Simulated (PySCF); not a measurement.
**C4H4N2 (SMILES c1ccnnc1): levels of theory compared**

We compute a comparison of 6 runs (HF/3-21G, HF/def2-SVP, B3LYP/6-31G*, B3LYP/def2-SVP, PBE/pcseg-1) of C4H4N2. 

The results are computed with PySCF 2.14.0.

### 1 The molecule

C4H4N2 has 10 atoms, charge 0, and is taken as a singlet. As SMILES, `c1ccnnc1`. The coordinates come from a GFN2-xTB relaxation.

Bond lengths: C1–C2 1.381 Å, C2–C3 1.394 Å, C3–N4 1.319 Å, N4–N5 1.299 Å, C1–C6 1.394 Å, N5–C6 1.318 Å, C1–H7 1.080 Å, C2–H8 1.080 Å, C3–H9 1.081 Å, C6–H10 1.081 Å. Some angles: C1–C2–C3 116.7°, C2–C1–C6 116.7°, C2–C3–N4 122.8°, C3–N4–N5 120.4°, N4–N5–C6 120.4°, C1–C6–N5 122.8°, C1–C2–H8 122.0°, C3–C2–H8 121.2°, C2–C1–H7 122.0°, C6–C1–H7 121.2°. 

### 2 Energy and forces at HF/3-21G (run 1)

The input, mol.xyz:

```xyz
10

C      0.806100    -0.301230    -0.627040
C      0.096520    -1.010260     0.321630
C     -0.918700    -0.324890     0.987250
N     -1.208690     0.937980     0.742060
N     -0.541480     1.604820    -0.150310
C      0.434480     1.028150    -0.823520
H      1.610980    -0.747110    -1.191890
H      0.311210    -2.045190     0.542440
H     -1.526810    -0.801040     1.743320
H      0.936390     1.658770    -1.543940
```

The input, input.py:

```python
import pyscf.grad
from pyscf import gto, scf

mol = gto.M(
    atom='mol.xyz',
    verbose=4,
    spin=0,
    basis='3-21g',
    max_memory=1860,
)

hf = scf.RHF(mol)
hf.conv_tol = 1e-10
hf.kernel()
if not hf.converged:
    hf = hf.newton().run(hf.mo_coeff, hf.mo_occ)

energy = hf.e_tot
print(f'total energy: {energy:.8f} hartree')
grad = hf.Gradients().kernel()
hf.analyze()
```

On the command line:

```
$ OMP_NUM_THREADS=1 python input.py
```

Standard output:

```text
PySCF version 2.14.0

[... 91 lines left out ...]
MO #2   energy= -15.5371549004541  occ= 2
[... 11 lines left out ...]
MO #14  energy= -0.667235526890841 occ= 2
[... 11 lines left out ...]
MO #26  energy= 0.339211767206587  occ= 0
[... 11 lines left out ...]
MO #38  energy= 1.00741910541677   occ= 0
[... 11 lines left out ...]
MO #50  energy= 1.49344156414565   occ= 0
[... 11 lines left out ...]
MO #62  energy= 3.29339876727509   occ= 0
[... 75 lines left out ...]
Dipole moment(X, Y, Z, Debye):  2.55520, -3.71253, -0.86355
```

Run time: 1.9 s. Hardware: 1 thread of Arm Neoverse V2, shared host; peak memory 0.13 GiB.

### 3 Energy and gradient at HF/def2-SVP (run 2)

The input, calc.py:

```python
from pyscf import gto

molecule = gto.M(
    atom='''
C      0.806100    -0.301230    -0.627040
C      0.096520    -1.010260     0.321630
C     -0.918700    -0.324890     0.987250
N     -1.208690     0.937980     0.742060
N     -0.541480     1.604820    -0.150310
C      0.434480     1.028150    -0.823520
H      1.610980    -0.747110    -1.191890
H      0.311210    -2.045190     0.542440
H     -1.526810    -0.801040     1.743320
H      0.936390     1.658770    -1.543940
''',
    max_memory=1860,
    basis='def2-svp',
    verbose=4,
)

mf = molecule.RHF()
mf.conv_tol = 1e-10
mf.kernel()
if not mf.converged:
    mf = mf.newton().run(mf.mo_coeff, mf.mo_occ)

e_final = mf.e_tot
print(f'total energy: {e_final:.8f} hartree')
grad = mf.nuc_grad_method().kernel()
dip = mf.dip_moment()
pop, q = mf.mulliken_pop()
```

On the command line:

```
$ OMP_NUM_THREADS=1 python calc.py
```

Standard output:

```text
PySCF version 2.14.0

[... 68 lines left out ...]
converged SCF energy = -262.447807962057
total energy: -262.44780796 hartree
[... 11 lines left out ...]
Dipole moment(X, Y, Z, Debye):  2.43166, -3.53297, -0.82188
[... 115 lines left out ...]
charge of    9H =      0.06103
```

It took 8.1 s on 1 thread of Arm Neoverse V2, shared host; peak memory 0.23 GiB.

Runs 3 to 5 aren't shown in full; the table further down has their settings and results.

### 4 Energy and forces at PBE/pcseg-1 (run 6)

The input, job.py:

```python
import pyscf.grad
from pyscf import gto, dft

system = gto.Mole()
system.atom = '''
C      0.806100    -0.301230    -0.627040
C      0.096520    -1.010260     0.321630
C     -0.918700    -0.324890     0.987250
N     -1.208690     0.937980     0.742060
N     -0.541480     1.604820    -0.150310
C      0.434480     1.028150    -0.823520
H      1.610980    -0.747110    -1.191890
H      0.311210    -2.045190     0.542440
H     -1.526810    -0.801040     1.743320
H      0.936390     1.658770    -1.543940
'''
system.max_memory = 1860
system.basis = 'pcseg-1'
system.verbose = 3
system.build()

mf = dft.RKS(system)
mf.xc = 'pbe'
mf.conv_tol = 1e-10
mf.grids.level = 5
mf.kernel()
if not mf.converged:
    mf = mf.newton().run(mf.mo_coeff, mf.mo_occ)

etot = mf.e_tot
print('Final energy', etot)
grad = mf.Gradients().kernel()
mf.analyze()
```

On the command line:

```
$ OMP_NUM_THREADS=1 python job.py
```

Standard output:

```text
converged SCF energy = -263.917072318595
[... 23 lines left out ...]
MO #14  energy= -0.436952401917554 occ= 2
[... 17 lines left out ...]
MO #32  energy= 0.240447319620174  occ= 0
[... 17 lines left out ...]
MO #50  energy= 0.678352487474964  occ= 0
[... 17 lines left out ...]
MO #68  energy= 1.57821610506222   occ= 0
[... 17 lines left out ...]
MO #86  energy= 2.2683253308956    occ= 0
[... 17 lines left out ...]
MO #104 energy= 3.70016092553996   occ= 0
[... 11 lines left out ...]
Dipole moment(X, Y, Z, Debye):  2.26309, -3.28786, -0.76498
```

Wall time 41 s (1 thread of Arm Neoverse V2, shared host); peak memory 1.1 GiB.

### 5 The series

| run | level | integration grid | Cartesian functions | energy (Eh) | dipole moment (D) | HOMO energy (eV) | LUMO energy (eV) | wall time |
| --- | --- | --- | --- | --- | --- | --- | --- | --- |
| 1 | HF/3-21G | – | no | -261.157033 | 4.59 | -10.39 | 2.79 | 1.9 s |
| 2 | HF/def2-SVP | – | no | -262.447808 | 4.37 | -10.58 | 2.48 | 8.1 s |
| 3 | B3LYP/6-31G* (spherical functions) | 5 | no | -264.279352 | 4.01 | -6.05 | -1.23 | 36 s |
| 4 | B3LYP/6-31G* (Cartesian functions) | 5 | yes | -264.285381 | 4.02 | -6.07 | -1.23 | 38 s |
| 5 | B3LYP/def2-SVP | 5 | no | -264.089398 | 3.98 | -6.11 | -1.47 | 39 s |
| 6 | PBE/pcseg-1 | 5 | no | -263.917072 | 4.06 | -5.03 | -2.44 | 41 s |

### 6 Results

| quantity | value |
| --- | --- |
| run 6: total energy | -263.91707 Eh |
| run 6: dipole moment | 4.06 D |
| run 6: HOMO energy | -5.03 eV |
| run 6: LUMO energy | -2.44 eV |
| run 6: HOMO–LUMO gap | 2.60 eV |
| run 6: largest force on an atom | 1.961 eV/Å |

**Reading.** The dipole moment (its size) runs from 3.98 D (B3LYP/def2-SVP) to 4.59 D (HF/3-21G). The two ends differ in method and basis. The HOMO–LUMO gap runs from 2.60 eV (PBE/pcseg-1) to 13.19 eV (HF/3-21G). Totals of different functionals can't be ranked against each other. All runs together took 2.7 min, the longest 41 s.
